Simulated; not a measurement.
Consider the substitution at a C–C bond: `CC(F)OCF` + NH₃ → `NC(F)OCF` + CH₄.

Gas-phase electronic energies from the program, PBE0-D4/def2-TZVP geometries. CBS: MP2 limit from def2 TZ/QZ plus the TZ coupled-cluster correction, frozen cores. This one scheme is used for every species. DFT in def2-TZVPP. B3LYP here is the variant with VWN-RPA as its local correlation; programs differ in this. HSE06 is defined as in plane-wave codes. One conformer a species, not always the lowest.

| level | ΔE (kJ/mol) |
| --- | --- |
| B3LYP-D4 | -4.0 |
| r2SCAN0-D4 | -3.9 |
| HSE06-D4 | -3.4 |
| ωB97M-V | -2.4 |
| B3LYP | -4.5 |
| r2SCANh | -4.7 |
| CAM-B3LYP | -4.9 |
| CCSD(T)/def2-TZVPP | 0.6 |

(1) What does CCSD(T)/CBS give? (Estimate.)

Largest T1 diagnostic among the species: 0.012.

Results:

(1) The calculation gave: +3.8 kJ/mol. The listed levels differ from it by -7.8, -7.7, -7.2, -6.2, -8.3, -8.5, -8.7, -3.2 kJ/mol.

At CCSD(T), def2-SVP lies −15.7 kJ/mol from the extrapolated value and def2-TZVPP −3.3 kJ/mol. In def2-TZVPP, CCSD(T) changes the Hartree–Fock value by +3.6 kJ/mol (the triples alone add −0.6 kJ/mol) and MP2 changes it by +3.9 kJ/mol.

CCSD(T)/CBS has its own doubt, a few kJ/mol and more with outer-core shells, so smaller differences from it don't rank the levels.

Wall times of runs on species here (4 to 12 atoms): PBE0-D4/def2-TZVPP single point (4 runs), 0.25 to 2.6 s each; CCSD(T)/def2-TZVPP single point (4 runs), 0.55 s to 3.1 min each. They ran on 2 to 4 threads of AMD EPYC 7R13 or Intel Xeon Platinum 8488C (where recorded). Some hosts were shared, and the program was a development build.
